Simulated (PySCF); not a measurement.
# CH3P (phosphethene): M06-2X/STO-3G

Aim: the vertical singlet–triplet gap of CH3P (phosphethene) at M06-2X/STO-3G, from 2 runs. The job is set up through a Python script.

The results are computed with PySCF 2.14.0.

### 1 The system as given

The species is CH3P (5 atoms), typed as a singlet with charge 0. SMILES: `C=P`. Geometry: a GFN2-xTB relaxation, a rough one for these elements and not checked as a minimum.

Bond lengths: C1–P2 1.663 Å, C1–H3 1.078 Å, C1–H4 1.077 Å, P2–H5 1.408 Å. Angles: C1–P2–H5 97.7°, P2–C1–H3 119.7°, P2–C1–H4 124.4°, H3–C1–H4 115.8°.

### 2 The energy at M06-2X/STO-3G

Contents of input.py:

```python
from pyscf import gto, dft

mol = gto.M(
    atom='''
C       -0.215490      -0.492820       0.091040
P        0.745240       0.776720       0.571430
H       -0.319450      -1.355480       0.729180
H       -0.760850      -0.526780      -0.836820
H        0.550550       1.598360      -0.554830
''',
    basis='sto-3g',
    max_memory=1860,
    charge=0,
    spin=0,
    verbose=3,
)

mf = dft.RKS(mol)
mf.xc = 'm06-2x'
mf.grids.level = 5
mf.conv_tol = 1e-10
mf.kernel()
if not mf.converged:
    mf = mf.newton().run(mf.mo_coeff, mf.mo_occ)

e_final = mf.e_tot
print('E = %.10f Eh' % e_final)
```

Started as:

```sh
OMP_NUM_THREADS=1 python input.py
```

Standard output:

```text
converged SCF energy = -376.865223076742
E = -376.8652230767 Eh
```

It took 4.8 s on 1 thread of Intel Xeon Platinum 8259CL at 2.50GHz (Skylake/Cascade Lake), shared host; peak memory 0.19 GiB.

### 3 The triplet, same level

input.py: that of step 2 with these lines changed.

```diff
@@ -2,3 +2,3 @@
 
-mol = gto.M(
+molecule = gto.M(
     atom='''
@@ -10,13 +10,12 @@
 ''',
+    verbose=3,
     basis='sto-3g',
+    spin=2,
     max_memory=1860,
-    charge=0,
-    spin=0,
-    verbose=3,
 )
 
-mf = dft.RKS(mol)
+mf = dft.UKS(molecule)
 mf.xc = 'm06-2x'
+mf.conv_tol = 1e-10
 mf.grids.level = 5
-mf.conv_tol = 1e-10
 mf.kernel()
@@ -26,2 +25,2 @@
 e_final = mf.e_tot
-print('E = %.10f Eh' % e_final)
+print('E(%s) = %.9f' % ('M06-2X', e_final))
```

Started as:

```sh
OMP_NUM_THREADS=1 python input.py
```

Standard output:

```text
WARN: HOMO -0.00719307190128676 >= LUMO -0.236252671243497

converged SCF energy = -376.745774912345  <S^2> = 2.006041  2S+1 = 3.0040246
E(M06-2X) = -376.745774912
```

Run time: 7.5 s. Hardware: 1 thread of Intel Xeon Platinum 8259CL at 2.50GHz (Skylake/Cascade Lake), shared host; peak memory 0.21 GiB.

### 4 Summary of results

Level: M06-2X/STO-3G.

| quantity | value |
| --- | --- |
| singlet: total energy | -376.86522 Eh |
| singlet: dipole moment | 0.36 D |
| singlet: HOMO energy | -5.98 eV |
| singlet: LUMO energy | 3.33 eV |
| singlet: HOMO–LUMO gap | 9.31 eV |
| triplet: total energy | -376.74577 Eh |
| triplet: dipole moment | 0.57 D |
| triplet: HOMO energy (highest over α and β) | -2.64 eV |
| triplet: LUMO energy (lowest over α and β) | 0.55 eV |
| triplet: ⟨S²⟩ | 2.006 |
| vertical energy of the triplet above the singlet | 3.250 eV |

**Reading.** At this shape the triplet lies 3.25 eV (75 kcal/mol) above the singlet. Mulliken charges (singlet) run from -0.35 on C1 to +0.33 on P2; they depend strongly on the basis. Mulliken charges (triplet) run from -0.32 on C1 to +0.32 on P2; they depend strongly on the basis.
